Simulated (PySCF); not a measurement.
# Electric field gradients and quadrupole coupling constants

Compound: C4H9O (charge -1).
Geometry (PBE0-D3(BJ)/def2-SVP, Å), atoms numbered from 1 in this order:
```
atom  x, y, z in Å
C1     1.2570   -0.0118   -0.7320
C2     0.2019   -0.1305    0.4240
C3    -0.8708   -1.1697   -0.0578
C4    -0.5267    1.2570    0.5057
O5     0.7495   -0.4737    1.5657
H6     0.8554    0.2770   -1.7256
H7     2.0154    0.7292   -0.4250
H8     1.7726   -0.9836   -0.8238
H9    -1.3703   -0.9390   -1.0218
H10   -1.6387   -1.2561    0.7304
H11   -0.3777   -2.1540   -0.1379
H12    0.2121    2.0093    0.8324
H13   -1.0060    1.6078   -0.4318
H14   -1.2944    1.1931    1.2964
```

Field gradients from the PBE0/pcSseg-1 density (PySCF, non-relativistic), principal values in atomic units, ordered |Vxx| ≤ |Vyy| ≤ |Vzz|:

```csv
atom,Vxx,Vyy,Vzz
O5,-0.8283,-0.8297,1.6580
```

Question: Find the asymmetry η = (Vxx − Vyy)/Vzz and the couplings χ = eQV/h (234.96 MHz × Q in barn × V in au), with Q(17O) = −0.0256 b.

Answer: 
```tsv
atom	environment	nucleus	η	χzz (MHz)	χxx (MHz)	χyy (MHz)
O5	alkoxide oxygen	17O	0.00	-9.97	4.98	4.99
```

The gradient is axial or nearly so (η below 0.05) at O5. 

Question: What is Vzz at O5 in SI units (1 au = 9.71736 × 10²¹ V/m²)?

Answer: 1.6580 au = 16.112 × 10²¹ V/m².

Question: And the gradient at the other heavy atoms, for which no coupling is worked out here?

Answer: 
```csv
atom,environment,Vzz (au),η
C1,methyl carbon,-0.068,0.75
C2,sp3 carbon bound to oxygen,-0.091,0.00
C3,methyl carbon,-0.068,0.76
C4,methyl carbon,-0.068,0.75
```

Question: What couplings would deuterons (Q(2H) = 0.00286 b) have in place of the hydrogens, at this geometry?

Answer: 
```csv
atom,bonded to,bond length (Å),Vzz (au),η,χzz (kHz)
H6,C1,1.110,0.2878,0.00,193
H7,C1,1.104,0.2964,0.02,199
H8,C1,1.104,0.2963,0.02,199
H9,C3,1.110,0.2878,0.00,193
H10,C3,1.104,0.2964,0.02,199
H11,C3,1.104,0.2965,0.02,199
H12,C4,1.104,0.2964,0.02,199
H13,C4,1.110,0.2879,0.00,193
H14,C4,1.104,0.2963,0.02,199
```

Geometry: PBE0-D3(BJ)/def2-SVP; no solvent, vibrations or thermal averaging. The pcSseg-1 basis has no diffuse functions, a weakness for an anion. The HOMO energy is positive at this level (+0.49 eV), so the outermost electrons may be held by the finite basis alone. With a basis this small, the couplings can be 20 % off.

These values come from a run that also computed NMR shieldings. The run took 6.4 s wall on AMD EPYC 9R45, one thread, on a shared host, and the process peaked at 0.66 GiB of memory.
